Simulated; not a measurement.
System: HgI2 (P4₂/nmc, No. 137). Method: PBE-D3(BJ) (PAW).

Run with plane-wave cutoff 500 eV, 8×8×4 k mesh (along the axes of the cell as run), Fermi–Dirac smearing 0.05 eV, scalar-relativistic PAW data made under PBE.

Computed at the level's own relaxed cell.

Question: What does this level give for the volume per atom, lattice constant a and c axis length?

Answer: 
- volume per atom: 40.10 Å³/atom
- lattice constant a: 4.413 Å
- c axis length: 12.356 Å

Note: the relaxation could not lower the start's symmetry, so the cell can be a saddle point above a distorted one.

Spin–orbit coupling is not included; it can shift volumes and moduli of such heavy elements.

Computed values are for the static lattice.
